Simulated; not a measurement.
## Nudged elastic band run: BClFH$_{3}$

Input:

```yaml
crystal:
  periodic: [false, false, false]
  atoms:
    - { symbol: B, position_ang: [-0.024302, 0.562899, 0.13326] }
    - { symbol: Cl, position_ang: [-0.079929, 1.020658, 1.825903] }
    - { symbol: H, position_ang: [1.021534, 0.425868, -0.438002] }
    - { symbol: F, position_ang: [-1.154304, 0.376355, -0.510897] }
    - { symbol: H, position_ang: [0.033307, -2.672827, 0.549957] }
    - { symbol: H, position_ang: [0.208893, -2.383553, 1.231079] }
basis:
  gaussian: { orbitals: def2-SVP }
hamiltonian:
  xc: b3lyp
neb:
  order_check: false
  images: 5
  f_tol: 0.05
  max_iterations: 60
  max_displacement: 0.5
  optimiser: fire
  final_atoms:
    - { symbol: B, position_ang: [0.05884181, -0.28766433, -0.53582766] }
    - { symbol: Cl, position_ang: [0.22372555, -0.18449423, 2.49917631] }
    - { symbol: H, position_ang: [0.92376925, 0.54794116, -0.62981988] }
    - { symbol: F, position_ang: [-1.19975287, 0.1013151, -0.65206556] }
    - { symbol: H, position_ang: [0.2713938, -1.47203228, -0.42616238] }
    - { symbol: H, position_ang: [-0.27277855, -1.37566543, 2.53599916] }
  initial_path:
    images:
      - { positions_ang: [[-0.024302, 0.562899, 0.13326], [-0.079929, 1.020658, 1.825903], [1.021534, 0.425868, -0.438002], [-1.154304, 0.376355, -0.510897], [0.033307, -2.672827, 0.549957], [0.208893, -2.383553, 1.231079]] }
      - { positions_ang: [[-0.01722079, 0.38132503, 0.09487821], [-0.05163851, 0.65714666, 1.95938376], [1.0227813, 0.2989823, -0.485338], [-1.15238094, 0.26449758, -0.55305217], [0.0439721, -2.25248832, 0.51031222], [0.15968582, -2.02006325, 1.26511599]] }
      - { positions_ang: [[-0.01013957, 0.19975106, 0.05649642], [-0.02334801, 0.29363532, 2.09286452], [1.0240286, 0.1720966, -0.532674], [-1.15045788, 0.15264017, -0.59520735], [0.05463721, -1.83214965, 0.47066743], [0.11047865, -1.6565735, 1.29915298]] }
      - { positions_ang: [[-0.00305836, 0.01817709, 0.01811462], [0.00494248, -0.06987602, 2.22634528], [1.0252759, 0.0452109, -0.58001], [-1.14853481, 0.04078275, -0.63736252], [0.06530231, -1.41181097, 0.43102265], [0.06127147, -1.29308375, 1.33318997]] }
      - { positions_ang: [[0.01757503, -0.08377005, -0.1665328], [0.07787017, -0.10808209, 2.31728896], [0.99144035, 0.21278765, -0.59661329], [-1.1656075, 0.0609602, -0.64226353], [0.13399948, -1.43188474, 0.1452943], [-0.05007853, -1.32061097, 1.73412637]] }
      - { positions_ang: [[0.03820842, -0.18571719, -0.35118023], [0.15079786, -0.14628816, 2.40823264], [0.9576048, 0.38036441, -0.61321658], [-1.18268019, 0.08113765, -0.64716454], [0.20269664, -1.45195851, -0.14043404], [-0.16142854, -1.3481382, 2.13506276]] }
      - { positions_ang: [[0.05884181, -0.28766433, -0.53582766], [0.22372555, -0.18449423, 2.49917631], [0.92376925, 0.54794116, -0.62981988], [-1.19975287, 0.1013151, -0.65206556], [0.2713938, -1.47203228, -0.42616238], [-0.27277855, -1.37566543, 2.53599916]] }
```

Launched with:

```bash
$ dft run input.yaml --threads 1 --pin off --max-ram 2048MiB --backend cpu --events-out ev --progress --plain --runs-dir out
```

Output, in part (warnings, iteration lines, the closing report on the highest movable image, with atoms numbered from 0):

```
NEB end point (image 0): max|allowed force component| = 1.151e-2 eV/Å (the criterion of neb.relax_end_points is 1.000e-2)
NEB end point (image 6): max|allowed force component| = 5.814e-3 eV/Å (the criterion of neb.relax_end_points is 1.000e-2)
NEB iter   1: max|band force component| = 5.947e0 eV/Å  barrier→ = 2.6829 eV  barrier← = 1.9019 eV  Δτ_max = 0.0885 Å  (167 SCF iters)
NEB iter   2: max|band force component| = 2.894e0 eV/Å  barrier→ = 2.3442 eV  barrier← = 1.5632 eV  Δτ_max = 0.1273 Å  (144 SCF iters)
NEB iter   3: max|band force component| = 3.786e0 eV/Å  barrier→ = 1.9511 eV  barrier← = 1.1701 eV  Δτ_max = 0.0156 Å  (141 SCF iters)
NEB iter   4: max|band force component| = 2.708e0 eV/Å  barrier→ = 1.9285 eV  barrier← = 1.1476 eV  Δτ_max = 0.0276 Å  (136 SCF iters)
NEB iter   5: max|band force component| = 1.572e0 eV/Å  barrier→ = 1.8853 eV  barrier← = 1.1044 eV  Δτ_max = 0.0329 Å  (148 SCF iters)
NEB iter   6: max|band force component| = 1.054e0 eV/Å  barrier→ = 1.8237 eV  barrier← = 1.0427 eV  Δτ_max = 0.0049 Å  (146 SCF iters)
NEB iter   7: max|band force component| = 9.195e-1 eV/Å  barrier→ = 1.8078 eV  barrier← = 1.0268 eV  Δτ_max = 0.0090 Å  (107 SCF iters)
NEB iter   8: max|band force component| = 7.714e-1 eV/Å  barrier→ = 1.7773 eV  barrier← = 0.9963 eV  Δτ_max = 0.0115 Å  (127 SCF iters)
NEB iter   9: max|band force component| = 7.019e-1 eV/Å  barrier→ = 1.7346 eV  barrier← = 0.9536 eV  Δτ_max = 0.0140 Å  (135 SCF iters)
NEB iter  10: max|band force component| = 6.819e-1 eV/Å  barrier→ = 1.6837 eV  barrier← = 0.9027 eV  Δτ_max = 0.0027 Å  (142 SCF iters)
NEB iter  11: max|band force component| = 6.397e-1 eV/Å  barrier→ = 1.6740 eV  barrier← = 0.8930 eV  Δτ_max = 0.0052 Å  (110 SCF iters)
NEB iter  12: max|band force component| = 6.190e-1 eV/Å  barrier→ = 1.6553 eV  barrier← = 0.8743 eV  Δτ_max = 0.0077 Å  (112 SCF iters)
NEB iter  13: max|band force component| = 5.907e-1 eV/Å  barrier→ = 1.6292 eV  barrier← = 0.8483 eV  Δτ_max = 0.0100 Å  (121 SCF iters)
NEB iter  14: max|band force component| = 5.727e-1 eV/Å  barrier→ = 1.5981 eV  barrier← = 0.8171 eV  Δτ_max = 0.0022 Å  (128 SCF iters)
NEB iter  15: max|band force component| = 5.496e-1 eV/Å  barrier→ = 1.5921 eV  barrier← = 0.8111 eV  Δτ_max = 0.0042 Å  (108 SCF iters)
NEB iter  16: max|band force component| = 5.359e-1 eV/Å  barrier→ = 1.5805 eV  barrier← = 0.7996 eV  Δτ_max = 0.0061 Å  (110 SCF iters)
NEB iter  17: max|band force component| = 5.156e-1 eV/Å  barrier→ = 1.5644 eV  barrier← = 0.7834 eV  Δτ_max = 0.0079 Å  (109 SCF iters)
NEB iter  18: max|band force component| = 6.541e-1 eV/Å  barrier→ = 1.5450 eV  barrier← = 0.7641 eV  CI = image 3  Δτ_max = 0.0096 Å  (109 SCF iters)
NEB iter  19: max|band force component| = 5.779e-1 eV/Å  barrier→ = 1.5293 eV  barrier← = 0.7484 eV  CI = image 3  Δτ_max = 0.0116 Å  (119 SCF iters)
NEB iter  20: max|band force component| = 5.000e-1 eV/Å  barrier→ = 1.5181 eV  barrier← = 0.7371 eV  CI = image 3  Δτ_max = 0.0154 Å  (129 SCF iters)
NEB iter  21: max|band force component| = 4.186e-1 eV/Å  barrier→ = 1.5107 eV  barrier← = 0.7298 eV  CI = image 3  Δτ_max = 0.0198 Å  (135 SCF iters)
NEB iter  22: max|band force component| = 3.608e-1 eV/Å  barrier→ = 1.5069 eV  barrier← = 0.7260 eV  CI = image 3  Δτ_max = 0.0240 Å  (134 SCF iters)
NEB iter  23: max|band force component| = 3.156e-1 eV/Å  barrier→ = 1.5044 eV  barrier← = 0.7234 eV  CI = image 3  Δτ_max = 0.0272 Å  (133 SCF iters)
NEB iter  24: max|band force component| = 2.979e-1 eV/Å  barrier→ = 1.4995 eV  barrier← = 0.7185 eV  CI = image 3  Δτ_max = 0.0295 Å  (141 SCF iters)
NEB iter  25: max|band force component| = 2.574e-1 eV/Å  barrier→ = 1.4917 eV  barrier← = 0.7108 eV  CI = image 3  Δτ_max = 0.0026 Å  (140 SCF iters)
NEB iter  26: max|band force component| = 2.390e-1 eV/Å  barrier→ = 1.4922 eV  barrier← = 0.7113 eV  CI = image 3  Δτ_max = 0.0048 Å  (108 SCF iters)
NEB iter  27: max|band force component| = 2.020e-1 eV/Å  barrier→ = 1.4934 eV  barrier← = 0.7124 eV  CI = image 3  Δτ_max = 0.0068 Å  (113 SCF iters)
NEB iter  28: max|band force component| = 1.526e-1 eV/Å  barrier→ = 1.4951 eV  barrier← = 0.7141 eV  CI = image 3  Δτ_max = 0.0087 Å  (111 SCF iters)
NEB iter  29: max|band force component| = 1.236e-1 eV/Å  barrier→ = 1.4967 eV  barrier← = 0.7158 eV  CI = image 3  Δτ_max = 0.0102 Å  (119 SCF iters)
NEB iter  30: max|band force component| = 1.268e-1 eV/Å  barrier→ = 1.4975 eV  barrier← = 0.7166 eV  CI = image 3  Δτ_max = 0.0014 Å  (119 SCF iters)
NEB iter  31: max|band force component| = 9.621e-2 eV/Å  barrier→ = 1.4973 eV  barrier← = 0.7164 eV  CI = image 3  Δτ_max = 0.0023 Å  (102 SCF iters)
NEB iter  32: max|band force component| = 8.977e-2 eV/Å  barrier→ = 1.4970 eV  barrier← = 0.7160 eV  CI = image 3  Δτ_max = 0.0034 Å  (107 SCF iters)
NEB iter  33: max|band force component| = 9.269e-2 eV/Å  barrier→ = 1.4966 eV  barrier← = 0.7156 eV  CI = image 3  Δτ_max = 0.0042 Å  (110 SCF iters)
NEB iter  34: max|band force component| = 9.110e-2 eV/Å  barrier→ = 1.4963 eV  barrier← = 0.7153 eV  CI = image 3  Δτ_max = 0.0048 Å  (110 SCF iters)
NEB iter  35: max|band force component| = 9.771e-2 eV/Å  barrier→ = 1.4960 eV  barrier← = 0.7150 eV  CI = image 3  Δτ_max = 0.0050 Å  (111 SCF iters)
NEB iter  36: max|band force component| = 1.016e-1 eV/Å  barrier→ = 1.4958 eV  barrier← = 0.7148 eV  CI = image 3  Δτ_max = 0.0067 Å  (113 SCF iters)
NEB iter  37: max|band force component| = 1.011e-1 eV/Å  barrier→ = 1.4957 eV  barrier← = 0.7147 eV  CI = image 3  Δτ_max = 0.0012 Å  (113 SCF iters)
NEB iter  38: max|band force component| = 9.761e-2 eV/Å  barrier→ = 1.4957 eV  barrier← = 0.7147 eV  CI = image 3  Δτ_max = 0.0023 Å  (100 SCF iters)
NEB iter  39: max|band force component| = 9.075e-2 eV/Å  barrier→ = 1.4957 eV  barrier← = 0.7147 eV  CI = image 3  Δτ_max = 0.0033 Å  (104 SCF iters)
NEB iter  40: max|band force component| = 8.134e-2 eV/Å  barrier→ = 1.4957 eV  barrier← = 0.7148 eV  CI = image 3  Δτ_max = 0.0042 Å  (106 SCF iters)
NEB iter  41: max|band force component| = 7.035e-2 eV/Å  barrier→ = 1.4958 eV  barrier← = 0.7148 eV  CI = image 3  Δτ_max = 0.0049 Å  (109 SCF iters)
NEB iter  42: max|band force component| = 5.924e-2 eV/Å  barrier→ = 1.4958 eV  barrier← = 0.7148 eV  CI = image 3  Δτ_max = 0.0054 Å  (103 SCF iters)
NEB iter  43: max|band force component| = 5.130e-2 eV/Å  barrier→ = 1.4957 eV  barrier← = 0.7148 eV  CI = image 3  Δτ_max = 0.0006 Å  (109 SCF iters)
NEB iter  44: max|band force component| = 5.090e-2 eV/Å  barrier→ = 1.4957 eV  barrier← = 0.7148 eV  CI = image 3  Δτ_max = 0.0012 Å  (91 SCF iters)
NEB iter  45: max|band force component| = 5.272e-2 eV/Å  barrier→ = 1.4957 eV  barrier← = 0.7147 eV  CI = image 3  Δτ_max = 0.0018 Å  (93 SCF iters)
NEB iter  46: max|band force component| = 5.515e-2 eV/Å  barrier→ = 1.4957 eV  barrier← = 0.7148 eV  CI = image 3  Δτ_max = 0.0024 Å  (97 SCF iters)
NEB iter  47: max|band force component| = 5.732e-2 eV/Å  barrier→ = 1.4957 eV  barrier← = 0.7148 eV  CI = image 3  Δτ_max = 0.0031 Å  (99 SCF iters)
NEB iter  48: max|band force component| = 5.853e-2 eV/Å  barrier→ = 1.4957 eV  barrier← = 0.7148 eV  CI = image 3  Δτ_max = 0.0039 Å  (96 SCF iters)
NEB iter  49: max|band force component| = 5.815e-2 eV/Å  barrier→ = 1.4957 eV  barrier← = 0.7148 eV  CI = image 3  Δτ_max = 0.0051 Å  (100 SCF iters)
NEB iter  50: max|band force component| = 5.543e-2 eV/Å  barrier→ = 1.4957 eV  barrier← = 0.7148 eV  CI = image 3  Δτ_max = 0.0066 Å  (99 SCF iters)
NEB iter  51: max|band force component| = 4.955e-2 eV/Å  barrier→ = 1.4957 eV  barrier← = 0.7148 eV  CI = image 3  Δτ_max = 0.0000 Å  (227 SCF iters)
Total energy: -15958.95692088 eV, -586.4808494729 hartree
Atom 0 at     0.009321    -0.277017     0.028326 Å, force    -0.000102     0.007634     0.004825 eV/Å
Atom 1 at     0.021818     0.107856     2.141265 Å, force     0.000490    -0.002296    -0.002102 eV/Å
Atom 2 at     1.053120     0.136475    -0.388320 Å, force    -0.001558    -0.002118    -0.001588 eV/Å
Atom 3 at    -1.169196     0.078930    -0.469298 Å, force     0.001074    -0.001431    -0.001337 eV/Å
Atom 4 at     0.073150    -1.571786     0.251599 Å, force     0.000609     0.002684     0.013837 eV/Å
Atom 5 at     0.016987    -1.145058     1.227727 Å, force    -0.000514    -0.004474    -0.013635 eV/Å
Dipole moment:     0.144161    -0.302024    -0.011207 e Å
```

It converged. Another band between the same ends (5 images) ends at a top of the same energy, where a vibrational analysis finds 1 clearly imaginary mode. The orbitals stay closed-shell, which can raise the energy where a bond breaks towards radicals; this wasn't checked here.

Final band (atoms are numbered from 1 in the order of the input):

| image | path coordinate (Å) | energy (eV) | B1–Cl2 (Å) | H5–H6 (Å) | B1–H5 (Å) |
| --- | --- | --- | --- | --- | --- |
| 0 | 0.00 | 0.00 | 1.75 | 0.76 | 3.26 |
| 1 | 0.76 | 0.05 | 1.76 | 0.76 | 2.60 |
| 2 | 1.52 | 0.47 | 1.81 | 0.77 | 1.90 |
| 3 | 2.28 | 1.50 | 2.15 | 1.07 | 1.32 |
| 4 | 2.91 | 0.96 | 2.68 | 1.64 | 1.22 |
| 5 | 3.54 | 0.81 | 2.94 | 2.26 | 1.21 |
| 6 | 4.16 | 0.78 | 3.04 | 3.01 | 1.21 |

Time of the run: 6.4 min on 1 thread of Intel(R) Xeon(R) Platinum 8488C (Sapphire Rapids), on a shared host, peak memory 0.13 GiB.
